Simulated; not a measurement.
**TeS3: from a trial structure to a relaxed crystal**

Method: DFT PBE, scalar-relativistic, plane waves, PAW. Cutoff 420 eV, Γ-centred k mesh, Gaussian smearing, no spin polarisation in the final step.

TeS3 was placed on the A15 structure type (Pm-3n, No. 223), with Te in place of Si, S in place of Cr, at a guessed volume.

```
CELL_PARAMETERS angstrom
5.83869 0.00000 0.00000
0.00000 5.83869 0.00000
0.00000 0.00000 5.83869
ATOMIC_POSITIONS crystal
Te 0.00000 0.00000 0.00000
Te 0.50000 0.50000 0.50000
S 0.00000 0.50000 0.25000
S 0.00000 0.50000 0.75000
S 0.25000 0.00000 0.50000
S 0.75000 0.00000 0.50000
S 0.50000 0.75000 0.00000
S 0.50000 0.25000 0.00000
```

Cell and atoms relax at zero pressure; the relaxation can't lower the symmetry of the start. After a coarse first stage the cell is made exact in the group found at 0.06 Å.

Formation energies are uncorrected and refer to the elements' standard structures at the same level.

(1) Describe the relaxed structure.

(2) What are its volume, energy, density and gap?

Answers

(1) It keeps Pm-3n (No. 223). The result has the A15 structure. Conventional cell: a = 5.285 Å. Te is coordinated by 12 S at 2.95 Å; around S lie 2 S at 2.64 Å, 4 Te at 2.95 Å and 8 S at 3.24 Å.

Space group Pm-3n (No. 223). a = 5.285 Å, b = 5.285 Å, c = 5.285 Å, α = 90.00°, β = 90.00°, γ = 90.00°
```json
{"atom": "Te", "site": "2a", "symmetry": "m-3.", "x": "0.0000", "y": "0.0000", "z": "0.0000"}
{"atom": "S", "site": "6c", "symmetry": "-4m.2", "x": "0.0000", "y": "0.5000", "z": "0.2500"}
```

(2) The volume per atom is 18.46 Å³ and the density is 5.03 g/cm³. The energy over the elements is 0.71 eV/atom and the gap on the 8×8×8 mesh is 0 eV (a metal).

The final run used a 8×8×8 mesh on its 8-atom cell and 0.10 eV smearing. For metals, differences of a few meV/atom aren't resolved. Spin–orbit coupling is left out. Symmetry constrained the relaxation, so the result can be a saddle point.

Cost: 3 runs of about 1.6 core-minutes in all, on Arm Neoverse V1 (shared hosts).